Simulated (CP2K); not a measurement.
# One shape, several levels: C3H9N (propylamine)

Aim: a comparison of 3 runs (DFTB3-DIAG-D3(0), GFN2-xTB, PDG) of C3H9N (propylamine). 

The calculation is run with CP2K 2026.2.

4 further runs of the same task are left out: 3 that didn't finish, 1 set aside as unsound or not needed.

## (1) The system as given

C3H9N has 13 atoms, charge 0, and is taken as a singlet. As SMILES, `CCCN`. The shape is that of a PBE0-D4/def2-TZVP optimisation. This is one conformer, not always the lowest.

Bond lengths: C1–C2 1.519 Å, C2–C3 1.526 Å, C3–N4 1.453 Å, C1–H5 1.092 Å, C1–H6 1.094 Å, C1–H7 1.093 Å, C2–H8 1.097 Å, C2–H9 1.096 Å, C3–H10 1.096 Å, C3–H11 1.095 Å, N4–H12 1.013 Å, N4–H13 1.012 Å. Some angles: C1–C2–C3 113.6°, C2–C3–N4 116.6°, C1–C2–H8 109.8°, C1–C2–H9 109.6°, C3–C2–H8 108.9°, C3–C2–H9 108.5°, C2–C1–H5 111.5°, C2–C1–H6 111.0°, C2–C1–H7 111.6°, C2–C3–H10 109.2°.

## (2) Energy and gradient at DFTB3-DIAG-D3(0) (run 1)

The input, job.inp:

```
&GLOBAL
 PROJECT job
 RUN_TYPE ENERGY_FORCE
 PRINT_LEVEL MEDIUM
&END GLOBAL

&FORCE_EVAL
 METHOD QS
 &DFT
  &QS
   METHOD DFTB
   EPS_DEFAULT 1.0E-10
   &DFTB
    SELF_CONSISTENT T
    DIAGONAL_DFTB3 T
    HB_SR_GAMMA T
    DISPERSION T
    &PARAMETER
     PARAM_FILE_PATH DFTB/scc
     PARAM_FILE_NAME scc_parameter
     UFF_FORCE_FIELD uff_table
     DISPERSION_TYPE D3
     DISPERSION_PARAMETER_FILE dftd3.dat
     D3_SCALING 1.0 1.235 0.673
    &END PARAMETER
   &END DFTB
  &END QS
  # no periodic images
  &POISSON
   PERIODIC NONE
   POISSON_SOLVER ANALYTIC
  &END POISSON
  &SCF
   SCF_GUESS ATOMIC
   EPS_SCF 1.0E-07
   MAX_SCF 100
   &DIAGONALIZATION
    ALGORITHM STANDARD
   &END DIAGONALIZATION
   &MIXING
    METHOD DIRECT_P_MIXING
    ALPHA 0.4
   &END MIXING
  &END SCF
  # extra output
  &PRINT
   &MOMENTS
    PERIODIC F
    REFERENCE COM
    MAX_MOMENT 1
   &END MOMENTS
   &MO ON
    ENERGIES T
    OCCUPATION_NUMBERS T
    NDIGITS 6
    &EACH
     QS_SCF 0
    &END EACH
    ADD_LAST NUMERIC
   &END MO
   &HIRSHFELD OFF
   &END HIRSHFELD
  &END PRINT
 &END DFT
 &SUBSYS
  # box in angstrom
  &CELL
   ABC 16.2 15.2 15.3
   PERIODIC NONE
  &END CELL
  &COORD
   C     -1.377900     0.221800     0.509700
   C     -0.298300    -0.788700     0.163000
   C      1.099100    -0.182300     0.067600
   N      1.304000     0.822500    -0.961500
   H     -2.359000    -0.251500     0.588100
   H     -1.167200     0.709300     1.466500
   H     -1.456900     1.003200    -0.251000
   H     -0.539700    -1.277600    -0.788900
   H     -0.282600    -1.582700     0.918600
   H      1.361700     0.270300     1.030600
   H      1.826800    -0.983100    -0.098000
   H      1.066200     0.451400    -1.873800
   H      0.709100     1.626300    -0.805800
  &END COORD
  &TOPOLOGY
   &CENTER_COORDINATES
   &END CENTER_COORDINATES
  &END TOPOLOGY
  &KIND C
   DFTB3_PARAM -0.1492
  &END KIND
  &KIND N
   DFTB3_PARAM -0.1535
  &END KIND
  &KIND H
   DFTB3_PARAM -0.1857
  &END KIND
 &END SUBSYS
 # extra output
 &PRINT
  &FORCES ON
  &END FORCES
 &END PRINT
&END FORCE_EVAL
```

The run is started by

```console
$ OMP_NUM_THREADS=1 cp2k.psmp job.inp > job.out
```

The log of the run:

```text
CP2K| version string:                                       CP2K version 2026.2
[...]
 GLOBAL| Method name                                                        CP2K
[...]
 GLOBAL| Run type                                                   ENERGY_FORCE
[...]
 *** WARNING in qs_kind_types.F:2297 :: Information provided in the input ***
 *** file regarding BASIS for KIND <C> will be ignored!                   ***
 *** WARNING in qs_kind_types.F:2297 :: Information provided in the input ***
 *** file regarding BASIS for KIND <N> will be ignored!                   ***
 *** WARNING in qs_kind_types.F:2297 :: Information provided in the input ***
 *** file regarding BASIS for KIND <H> will be ignored!                   ***
[...]
                             - Atoms:                                         13
[...]
                             - Spherical basis functions:                     25
[...]
 Number of electrons:                                                         26
[...]
     1 P_Mix/Diag. 0.40E+00    0.0     1.16337644        -8.1392364706 -8.14E+00
[...]
    13 DIIS/Diag.  0.10E-07    0.0     0.00000001       -10.9190012283 -3.55E-15
  *** SCF run converged in    13 steps ***
[...]
 TB_DIPOLE| Moment [Debye]         -0.81084537      -0.14385652      -0.09393979
 TB_DIPOLE| Derivative [a.u.]       0.00000000       0.00000000       0.00000000
[...]
 ENERGY| Total FORCE_EVAL ( QS ) energy [hartree]            -10.919001228284545
[...]
```

Wall time 1.4 s (1 thread of Intel Xeon Platinum 8259CL at 2.50GHz (Skylake/Cascade Lake), shared host); peak memory 0.19 GiB.

## (3) Energy and gradient at GFN2-xTB (run 2)

The input, calc.inp:

```
&FORCE_EVAL
    METHOD QS
    &DFT
        &QS
            METHOD XTB
            EPS_DEFAULT 1.0E-10
            &XTB
                GFN_TYPE TBLITE
                &TBLITE
                    METHOD GFN2
                &END
                CHECK_ATOMIC_CHARGES F
            &END
        &END
        &POISSON
            PERIODIC NONE
            POISSON_SOLVER ANALYTIC
        &END
        &SCF
            SCF_GUESS ATOMIC
            EPS_SCF 1.0E-06
            MAX_SCF 150
            ADDED_MOS 4
            LEVEL_SHIFT 0.5
            &DIAGONALIZATION
                ALGORITHM STANDARD
            &END
            &MIXING
                METHOD DIRECT_P_MIXING
                ALPHA 0.4
            &END
            &SMEAR ON
                METHOD FERMI_DIRAC
                ELECTRONIC_TEMPERATURE [K] 300
            &END
        &END
        &PRINT
            &MOMENTS
                PERIODIC F
                REFERENCE COM
                MAX_MOMENT 1
            &END
            &MO ON
                ENERGIES T
                OCCUPATION_NUMBERS T
                NDIGITS 6
                &EACH
                    QS_SCF 0
                &END
                ADD_LAST NUMERIC
            &END
            &HIRSHFELD OFF
            &END
        &END
    &END
    &SUBSYS
        &CELL
            ABC 14.2 13.2 13.3
            PERIODIC NONE
        &END
        &COORD
            UNIT bohr
            C     -2.6038536     0.4191413     0.9631934
            C     -0.5637053    -1.4904270     0.3080254
            C      2.0769980    -0.3444971     0.1277455
            N      2.4642029     1.5542997    -1.8169717
            H     -4.4578639    -0.4752661     1.1113479
            H     -2.2056883     1.3403827     2.7712834
            H     -2.7531420     1.8957732    -0.4743213
            H     -1.0198852    -2.4143141    -1.4908049
            H     -0.5340366    -2.9908695     1.7359024
            H      2.5732401     0.5107930     1.9475517
            H      3.4521517    -1.8577898    -0.1851932
            H      2.0148260     0.8530224    -3.5409688
            H      1.3400048     3.0732616    -1.5227413
        &END
        &TOPOLOGY
            &CENTER_COORDINATES
            &END
        &END
    &END
    &PRINT
        &FORCES ON
        &END
    &END
&END
&GLOBAL
    PROJECT calc
    RUN_TYPE ENERGY_FORCE
    PRINT_LEVEL MEDIUM
&END
```

The run is started by

```console
$ OMP_NUM_THREADS=1 cp2k.psmp calc.inp > calc.out
```

The log of the run:

```text
CP2K| version string:                                       CP2K version 2026.2
[...]
 GLOBAL| Method name                                                        CP2K
[...]
 GLOBAL| Run type                                                   ENERGY_FORCE
[...]
                             - Atoms:                                         13
[...]
                             - Spherical basis functions:                     25
[...]
 Number of electrons:                                                         26
[...]
  *** SCF run converged in    34 steps ***
[...]
 ENERGY| Total FORCE_EVAL ( QS ) energy [hartree]            -13.918112302939017
 FORCES| Atomic forces [hartree/bohr]
 FORCES|   Atom     x               y               z               |f|
 FORCES|      1 -4.60627626E-03  6.37671313E-03  2.46724977E-03   8.24424483E-03
 FORCES|      2 -4.11491680E-03 -8.55062506E-03 -2.11242269E-03   9.72152554E-03
 FORCES|      3  6.04677494E-03  3.18266212E-03  3.95349025E-03   7.89448608E-03
 FORCES|      4  8.37827289E-04 -1.72457814E-03  7.98396821E-04   2.07691160E-03
 FORCES|      5  3.13420137E-03 -5.74606821E-04 -4.96449374E-04   3.22488034E-03
 FORCES|      6  6.04759613E-04 -2.04930074E-03 -2.76707354E-03   3.49600682E-03
 FORCES|      7  1.06092883E-03 -2.22628802E-03  1.07806323E-03   2.69149562E-03
 FORCES|      8 -5.11035357E-04  2.07286025E-03  9.77678375E-05   2.13716291E-03
 FORCES|      9  2.59152481E-04  2.54510800E-03 -1.45558416E-04   2.56240551E-03
 FORCES|     10 -1.18847154E-03  2.07758490E-03 -9.42832911E-04   2.57250025E-03
 FORCES|     11 -5.16838970E-04 -2.07606286E-04 -2.78023280E-03   2.83547479E-03
 FORCES|     12  6.15037931E-05 -2.03222137E-03 -1.16120136E-03   2.34138741E-03
 FORCES|     13 -1.06760939E-03  1.11029804E-03  2.01080317E-03   2.53295893E-03
[...]
```

Wall time 1.3 s (1 thread of Intel Xeon Platinum 8259CL at 2.50GHz (Skylake/Cascade Lake), shared host); peak memory 0.19 GiB.

## (4) Energy and gradient at PDG (run 3)

The input, molecule.pdb:

```
HETATM    1 C    MOL A   1      -1.378   0.222   0.510  1.00  0.00           C
HETATM    2 C    MOL A   1      -0.298  -0.789   0.163  1.00  0.00           C
HETATM    3 C    MOL A   1       1.099  -0.182   0.068  1.00  0.00           C
HETATM    4 N    MOL A   1       1.304   0.822  -0.962  1.00  0.00           N
HETATM    5 H    MOL A   1      -2.359  -0.252   0.588  1.00  0.00           H
HETATM    6 H    MOL A   1      -1.167   0.709   1.466  1.00  0.00           H
HETATM    7 H    MOL A   1      -1.457   1.003  -0.251  1.00  0.00           H
HETATM    8 H    MOL A   1      -0.540  -1.278  -0.789  1.00  0.00           H
HETATM    9 H    MOL A   1      -0.283  -1.583   0.919  1.00  0.00           H
HETATM   10 H    MOL A   1       1.362   0.270   1.031  1.00  0.00           H
HETATM   11 H    MOL A   1       1.827  -0.983  -0.098  1.00  0.00           H
HETATM   12 H    MOL A   1       1.066   0.451  -1.874  1.00  0.00           H
HETATM   13 H    MOL A   1       0.709   1.626  -0.806  1.00  0.00           H
END
```

The input, gas.inp:

```
&GLOBAL
  PROJECT_NAME gas
  RUN_TYPE ENERGY_FORCE
  PRINT_LEVEL MEDIUM
&END GLOBAL

&FORCE_EVAL
  METHOD QUICKSTEP
  &DFT
    &QS
      METHOD PDG
      EPS_DEFAULT 1.0E-10
      &SE
        &COULOMB
          CUTOFF [angstrom] 50
          RC_RANGE [angstrom] 0
        &END COULOMB
        &EXCHANGE
          CUTOFF [angstrom] 50
          RC_RANGE [angstrom] 0
        &END EXCHANGE
      &END SE
    &END QS
    &POISSON
      PERIODIC NONE
      POISSON_SOLVER ANALYTIC
    &END POISSON
    &SCF
      SCF_GUESS ATOMIC
      EPS_SCF 1.0E-07
      MAX_SCF 80
      ADDED_MOS 4
      &DIAGONALIZATION
        ALGORITHM STANDARD
      &END DIAGONALIZATION
      &MIXING
        METHOD DIRECT_P_MIXING
        ALPHA 0.4
      &END MIXING
    &END SCF
    &PRINT
      &MOMENTS
        PERIODIC F
        REFERENCE COM
        MAX_MOMENT 1
      &END MOMENTS
      &MO ON
        ENERGIES T
        OCCUPATION_NUMBERS T
        NDIGITS 6
        &EACH
          QS_SCF 0
        &END EACH
        ADD_LAST NUMERIC
      &END MO
      &HIRSHFELD OFF
      &END HIRSHFELD
    &END PRINT
  &END DFT
  &SUBSYS
    &CELL
      ABC 16.2 15.2 15.3
      PERIODIC NONE
    &END CELL
    &TOPOLOGY
      COORD_FILE_NAME molecule.pdb
      COORD_FILE_FORMAT PDB
      CONN_FILE_FORMAT OFF
      &CENTER_COORDINATES
      &END CENTER_COORDINATES
    &END TOPOLOGY
  &END SUBSYS
  &PRINT
    &FORCES ON
    &END FORCES
  &END PRINT
&END FORCE_EVAL
```

The run is started by

```console
$ OMP_NUM_THREADS=1 cp2k.psmp gas.inp > gas.out
```

The log of the run:

```text
CP2K| version string:                                       CP2K version 2026.2
[...]
 GLOBAL| Method name                                                        CP2K
[...]
 GLOBAL| Run type                                                   ENERGY_FORCE
[...]
                             - Atoms:                                         13
[...]
                             - Spherical basis functions:                     25
[...]
 Number of electrons:                                                         26
[...]
     1 P_Mix/Diag. 0.40E+00    0.0     0.77437491       -16.6117968551 -1.66E+01
[...]
    19 DIIS/Diag.  0.80E-07    0.0     0.00000009       -24.4431682458  0.00E+00
  *** SCF run converged in    19 steps ***
  Core-core repulsion energy [eV]:                           1827.50570345072947
  Core Hamiltonian energy [eV]:                              -994.30618697261446
  Two-electron integral energy [eV]:                        -2996.66390057215267
  Electronic energy [eV]:                                   -2492.63813725869068
  Total energy [eV]:                                         -665.13243380796132
  Atomic reference energy [eV]:                               664.25184937048107
  Heat of formation [kcal/mol]:                               -20.30676114943941
[...]
 SE_DIPOLE| Moment [Debye]          1.48844668       0.51578944      -0.11972034
 SE_DIPOLE| Derivative [a.u.]       0.00000000       0.00000000       0.00000000
 ENERGY| Total FORCE_EVAL ( QS ) energy [hartree]            -24.443168245840802
[...]
```

It took 1.1 s on 1 thread of Intel Xeon Platinum 8259CL at 2.50GHz (Skylake/Cascade Lake), shared host; peak memory 0.18 GiB.

## (5) All runs side by side

```
run             level  SCF convergence threshold  iteration cap  energy (Eh)  dipole moment (D)  HOMO energy (eV)  largest force (eV/Å)  wall time
  1  DFTB3-DIAG-D3(0)                      1e-07            100   -10.919001               0.83             -5.99                 0.662      1.4 s
  2          GFN2-xTB                      1e-06            150   -13.918112               0.55             -9.90                 0.500      1.3 s
  3               PDG                      1e-07             80   -24.443168               1.58             -9.48                 1.533      1.1 s
```

## (6) Results

| quantity | value |
| --- | --- |
| run 3: total energy | -24.44317 Eh |
| run 3: dipole moment (of the density that the program reports) | 1.58 D |
| run 3: HOMO energy (Hartree–Fock orbitals) | -9.48 eV |
| run 3: LUMO energy (Hartree–Fock orbitals) | 3.15 eV |
| run 3: HOMO–LUMO gap (Hartree–Fock orbitals) | 12.63 eV |
| run 3: heat of formation at this unrelaxed shape | -20.3 kcal/mol |
| run 3: largest force on an atom | 1.533 eV/Å |

The dipole moment (its size) runs from 0.55 D (GFN2-xTB) to 1.58 D (PDG). Some of these are taken from atomic charges alone. Force-field and semi-empirical energies have zeros of their own, so their totals don't compare. All runs together took 3.9 s, the longest 1.4 s.
